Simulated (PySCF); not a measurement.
C2H5, quartet, at a GFN2-xTB geometry of the anion C2H5-. The ethyl radical's ground state is a doublet, so this quartet is an excited state, and it isn't relaxed.

Here is a job for PySCF.
```python
from pyscf import gto, scf, dft

mol = gto.M(
    atom='''
C    -0.01030605    0.12039198    0.84239216
C     0.00777321    0.03042594   -0.68103923
H    -0.90060325   -0.50218287    1.18466735
H     0.87721669   -0.49440679    1.20530634
H     0.01788960   -0.99414568   -1.16642992
H    -0.87309007    0.53904978   -1.10608662
H     0.89378407    0.54677798   -1.08557470
''',
    basis='6-31g*',
    spin=3,
    verbose=4,
)

mf = dft.ROKS(mol)
mf.xc = 'pbe0'
mf.kernel()
mf.analyze()
```

Task: What does this run give for the number of basis functions, total energy, nuclear repulsion energy, dipole moment?

Result: 
| Property | Result |
|---|---|
| number of basis functions | 38 |
| total energy | -78.6523 Eh |
| nuclear repulsion energy | 36.2577 Eh |
| dipole moment | 1.70 D |

These values belong to the state on which the SCF converged, which isn't shown to be the lowest quartet. Its highest singly occupied orbital lies above zero (0.063 Eh), and 6-31G* has no diffuse functions, so the total energy and dipole moment can change markedly in a larger, diffuse basis.
